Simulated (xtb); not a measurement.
**GFN1-xTB run of C4H4 (SMILES C#C[C]C)**

Aim: the energy change on altering one bond length of C4H4 at GFN1-xTB, from 2 runs. 

The calculation is run with xtb 6.7.1.

10 further runs of the same task are left out: 10 set aside as unsound or not needed.

## Step 1: The molecule

C4H4 has 8 atoms, charge 0, and is taken as a triplet. SMILES: `C#C[C]C`. Geometry: relaxed at GFN2-xTB.

Bond lengths: C1–C2 1.264 Å, C2–C3 1.265 Å, C3–C4 1.435 Å, C1–H5 1.050 Å, C4–H6 1.094 Å, C4–H7 1.095 Å, C4–H8 1.093 Å. Angles: C1–C2–C3 171.9°, C2–C3–C4 166.9°, C2–C1–H5 157.9°, C3–C4–H6 110.9°, C3–C4–H7 110.4°, C3–C4–H8 110.9°, H6–C4–H7 108.3°, H6–C4–H8 108.2°, H7–C4–H8 108.1°.

## Step 2: Energy and gradient at GFN1-xTB

File coord:

```
$coord
      4.492956142126      1.143794531452      0.513722046980  c
      2.182728160249      0.583074995753      0.273651240107  c
     -0.099059443453     -0.126838417485      0.336975962543  c
     -2.685395309399     -0.754510949779     -0.181772755928  c
      6.253973020404      1.922682948239      0.038077981411  h
     -3.955272367887      0.201784955588      1.139788312068  h
     -3.194638705464     -0.179070447570     -2.103132895880  h
     -2.995291496577     -2.790917616199     -0.017290994040  h
$end
```

Launch:

```sh
$ xtb coord --grad -u 2 --gfn 1 --json > coord.out
```

The log of the run:

```text
* xtb version 6.7.1
[...]
          :  # basis functions                  24          :
[...]
          :  # electrons                        20          :
[...]
          :  Hamiltonian                  GFN1-xTB          :
[...]
          :  net charge                          0          :
          :  unpaired electrons                  2          :
[...]
   *** convergence criteria satisfied after 10 iterations ***
[...]
         ::                     SUMMARY                     ::
         :::::::::::::::::::::::::::::::::::::::::::::::::::::
         :: total energy             -10.406722498563 Eh    ::
         :: gradient norm              0.009323430048 Eh/a0 ::
         :: HOMO-LUMO gap              5.116895118188 eV    ::
         ::.................................................::
         :: SCC energy               -10.643193317780 Eh    ::
         :: -> electrostatic           0.001705291691 Eh    ::
         :: repulsion energy           0.238358403459 Eh    ::
         :: dispersion energy         -0.001887584241 Eh    ::
         :: halogen bond corr.         0.000000000000 Eh    ::
         :: add. restraining           0.000000000000 Eh    ::
         :: total charge              -0.000000000000 e     ::
         :::::::::::::::::::::::::::::::::::::::::::::::::::::
[...]
        11        1.0000           -0.3439742              -9.3600 (HOMO)
        12                         -0.1559318              -4.2431 (LUMO)
[...]
     #   Z sym  total        # sym  WBO       # sym  WBO       # sym  WBO
 ---------------------------------------------------------------------------
     1   6 c    3.503 --     2 c    2.007     5 h    0.983     3 c    0.448
     2   6 c    3.985 --     1 c    2.007     3 c    1.923
     3   6 c    3.556 --     2 c    1.923     4 c    1.109     1 c    0.448
     4   6 c    3.998 --     3 c    1.109     6 h    0.954     8 h    0.953
                             7 h    0.948
     5   1 h    0.997 --     1 c    0.983
     6   1 h    1.009 --     4 c    0.954
     7   1 h    1.004 --     4 c    0.948
     8   1 h    1.008 --     4 c    0.953
 ---------------------------------------------------------------------------
[...]
          | TOTAL ENERGY              -10.406722498563 Eh   |
          | GRADIENT NORM               0.009323430048 Eh/α |
          | HOMO-LUMO GAP               5.116895118188 eV   |
           -------------------------------------------------
[...]
```

Standard error:

```text
normal termination of xtb
```

Run time: 0.021 s. Hardware: 1 thread of AMD EPYC 9R45 (Zen 5), shared host.

## Step 3: The distorted shape

File in.coord:

```
$coord angs
     2.5931620     0.3616530     1.0852730  C
     1.3706420     0.0649330     0.9582330  C
     0.1631720    -0.3107370     0.9917430  C
    -1.2054580    -0.6428870     0.7172330  C
     3.5250520     0.7738230     0.8335730  H
    -1.8774480    -0.1368370     1.4165730  H
    -1.6905300    -0.0947600    -1.1129300  H
    -1.3694480    -1.7205070     0.8042730  H
$end
```

Launch:

```sh
$ xtb --gfn 1 --grad --uhf 2 -- in.coord > run.log
```

The log of the run:

```text
* xtb version 6.7.1
[...]
          :  # basis functions                  24          :
[...]
          :  # electrons                        20          :
[...]
          :  Hamiltonian                  GFN1-xTB          :
[...]
          :  net charge                          0          :
          :  unpaired electrons                  2          :
[...]
   *** convergence criteria satisfied after 11 iterations ***
[...]
         ::                     SUMMARY                     ::
         :::::::::::::::::::::::::::::::::::::::::::::::::::::
         :: total energy             -10.299976728852 Eh    ::
         :: gradient norm              0.106561378237 Eh/a0 ::
         :: HOMO-LUMO gap              1.647302343014 eV    ::
         ::.................................................::
         :: SCC energy               -10.520299035834 Eh    ::
         :: -> electrostatic           0.001319150327 Eh    ::
         :: repulsion energy           0.222426950573 Eh    ::
         :: dispersion energy         -0.002104643591 Eh    ::
         :: halogen bond corr.         0.000000000000 Eh    ::
         :: add. restraining           0.000000000000 Eh    ::
         :: total charge              -0.000000000000 e     ::
         :::::::::::::::::::::::::::::::::::::::::::::::::::::
[...]
        11        1.0000           -0.3554112              -9.6712 (HOMO)
        12                         -0.2948739              -8.0239 (LUMO)
[...]
     #   Z sym  total        # sym  WBO       # sym  WBO       # sym  WBO
 ---------------------------------------------------------------------------
     1   6 C    3.644 --     2 C    2.108     5 H    0.981     3 C    0.324
                             7 H    0.113
     2   6 C    3.985 --     1 C    2.108     3 C    1.810
     3   6 C    3.661 --     2 C    1.810     4 C    1.359     1 C    0.324
                             7 H    0.111
     4   6 C    3.976 --     3 C    1.359     6 H    0.956     8 H    0.955
                             7 H    0.606
     5   1 H    0.994 --     1 C    0.981
     6   1 H    1.021 --     4 C    0.956
     7   1 H    0.878 --     4 C    0.606     1 C    0.113     3 C    0.111
     8   1 H    1.021 --     4 C    0.955
 ---------------------------------------------------------------------------
[...]
          | TOTAL ENERGY              -10.299976728852 Eh   |
          | GRADIENT NORM               0.106561378237 Eh/α |
          | HOMO-LUMO GAP               1.647302343014 eV   |
           -------------------------------------------------
[...]
```

Standard error:

```text
normal termination of xtb
```

Wall time 0.021 s (1 thread of AMD EPYC 9R45 (Zen 5), shared host).

## Step 4: Outcome

At GFN1-xTB:

| quantity | value |
| --- | --- |
| first shape: total energy | -10.40672 Eh |
| first shape: dipole moment | 1.50 D |
| first shape: HOMO energy (partly filled) | -9.36 eV |
| first shape: LUMO energy | -4.24 eV |
| first shape: dispersion energy | -4.96 kJ/mol |
| first shape: largest force on an atom | 0.348 eV/Å |
| distorted shape: total energy | -10.29998 Eh |
| distorted shape: dipole moment | 0.51 D |
| distorted shape: HOMO energy (partly filled) | -9.67 eV |
| distorted shape: LUMO energy | -8.02 eV |
| distorted shape: dispersion energy | -5.53 kJ/mol |
| distorted shape: largest force on an atom | 3.613 eV/Å |
| energy change with the C4–H7 bond stretched from 1.095 to 1.971 Å | 2.905 eV |

With the C4–H7 bond stretched from 1.095 to 1.971 Å the energy rises by 2.90 eV (280 kJ/mol). The first shape isn't relaxed at this level, so the change isn't measured from a minimum. The largest force (first shape) is 0.35 eV/Å: the shape isn't a stationary point for this species at this level. Mulliken charges (first shape) run from -0.11 on C1 to +0.06 on H5.
